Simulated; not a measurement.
# Scan of C2H, doublet

Starting geometry (PBE0/def2-TZVP stationary point for this spin, not checked as a minimum):

```tsv
atom	x (Å)	y (Å)	z (Å)
C	0.0000	0.0000	0.0447
C	0.0000	0.0000	-1.1555
H	0.0000	0.0000	1.1107
```

From there the angle named below is changed in its plane at fixed bond lengths, both arms turning rigidly about the middle atom; atoms are numbered as listed. Energies are in kJ/mol, counted from the starting geometry at the same level.

Basis 6-31G. Only valence electrons are correlated (noble-gas cores frozen). Prefix R: restricted or restricted open-shell reference; prefix U: unrestricted. Active spaces: valence = (9e, 9o) chosen from the atoms' valence shells.

Unrestricted rows (U) aren't spin-pure: their determinants' ⟨S²⟩ exceeds S(S+1) by up to 0.73, so they mix in states of higher spin, at the starting point too. Coupled cluster chose its determinant by trial CCSD, here up to 0.47 eV above the lowest Hartree–Fock solution of its kind. Runs in a small pair space aren't shown, since their orbitals change along the scan.

Full CI is exact within this basis and frozen core; it isn't the basis-set limit. The frozen core follows each run's orbitals, which can shift R against U totals by a few meV.

```
angle C2-C1-H3 (°)  full CI  unpaired electrons (full CI)  error UCCSD  error RCCSD(T)  error UCCSDT  error CASSCF (valence space)  error MRCISD (valence space)  error MRCISD+Q (valence space)
              67.7    248.3                          1.12          9.4             2.5           0.5                          20.9                           0.9                            -0.1
              91.6    169.3                          1.17          9.0             2.5           0.6                          11.9                           0.9                             0.4
             107.6    110.3                          1.20          9.2             1.2           1.8                           7.9                           0.7                             0.4
             119.2     73.4                          1.19          6.3             1.0           1.3                           6.2                           0.5                             0.2
             138.7     29.5                          1.17          3.0             0.5           0.6                           4.3                           0.3                             0.1
             156.1      8.5                          1.15          1.1             0.2           0.2                           2.2                           0.1                             0.0
             180.0      0.0                          1.14          0.0             0.0           0.0                           0.0                           0.0                             0.0
```

Unpaired electrons are Σ n²(2−n)² over natural occupations. Errors are those of relative energies. In total energy the starting point itself misses full CI by: UCCSD 18.8, RCCSD(T) 3.8, UCCSDT 2.9, CASSCF (valence space) 122.4, MRCISD (valence space) 3.8, MRCISD+Q (valence space) 1.2 kJ/mol.

Spread of the error over the points with a reference, to 180.0 ° (largest less smallest): MRCISD+Q (valence space) 0.5, MRCISD (valence space) 0.9, UCCSDT 1.8, RCCSD(T) 2.5, UCCSD 9.4, CASSCF (valence space) 20.9 kJ/mol.

Cost: 161 timed runs behind this (inputs of 3 atoms) needed 0.3 s to 5.1 min of wall time each (median 1.8 s), on one thread of Intel Xeon Platinum 8259CL. For example: PBE0/6-31G (7 runs), 0.48 to 0.75 s each; PBE/6-31G (7 runs), 0.42 to 1.4 s each; CCSD(T)/6-31G (14 runs), 0.93 to 3.6 s each. Launch command: `dft run in.yaml --threads 1 --pin off --events-out ev --progress --plain --max-ram 2393MiB`. The times give a sense of scale, and aren't a controlled comparison. The hosts were shared with other jobs. The program was a development build.
